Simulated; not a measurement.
Input (CCSD(T)/aug-cc-pV(T+d)Z):
A basis named .json is the Basis Set Exchange file of that set.

Input:
```yaml
crystal:
  periodic: [false, false, false]
  atoms:
    - {symbol: Al, position_ang: [-0.00000000, 0.00000000, 0.00000000]}
    - {symbol: F, position_ang: [-0.00033933, 1.63398176, 0.02535082]}
    - {symbol: F, position_ang: [1.41503821, -0.81619414, -0.04509083]}
    - {symbol: F, position_ang: [-1.41469888, -0.81778762, 0.01974001]}
basis:
  gaussian:
    orbitals: aug-cc-pV_T+d_Z.json
total_charge: 1
magnetization: {spin_polarized: true, initial_magnetization: 1}
correlation: {method: ccsd_t, electrons: outside_noble_gas}
```

End of the output:

```
cycle  11  -22.57523509 eV  change   -3.7e-3 eV  update   8.8e-4
cycle  12  -22.57489882 eV  change    3.4e-4 eV  update   6.3e-4
cycle  13  -22.57458828 eV  change    3.1e-4 eV  update   5.2e-4
cycle  14  -22.57455244 eV  change    3.6e-5 eV  update   4.3e-4
cycle  15  -22.57482941 eV  change   -2.8e-4 eV  update   3.0e-4
cycle  16  -22.57587174 eV  change   -1.0e-3 eV  update   1.4e-4
cycle  17  -22.57611866 eV  change   -2.5e-4 eV  update   5.4e-5
cycle  18  -22.57602798 eV  change    9.1e-5 eV  update   2.3e-5
cycle  19  -22.57601634 eV  change    1.2e-5 eV  update   1.0e-5
cycle  20  -22.57602225 eV  change   -5.9e-6 eV  update   4.1e-6
cycle  21  -22.57602048 eV  change    1.8e-6 eV  update   1.7e-6
coupled cluster: 4.96 GiB planned
perturbative correction -0.82677364 eV, -0.0303833708 hartree
WARN: these amplitudes may be one of several solutions (largest doubles amplitude 0.05, level shift 13.29 eV)
Total energy: -14719.00666701 eV, -540.9135181115 hartree
```

This state (charge 1, doublet) is run at the relaxed geometry of the species with charge 0 and multiplicity 1.

The program attaches cautions to this result: other roots. The unrestricted Hartree–Fock reference (−14695.60 eV, ⟨S²⟩ = 0.84) is a saddle point, not the lowest determinant: a stable solution lies at −14696.60 eV, but gives a slightly higher CCSD(T) energy, −14718.94 eV. The T1 diagnostic is large, 0.051, so the single-reference result should be taken with care.
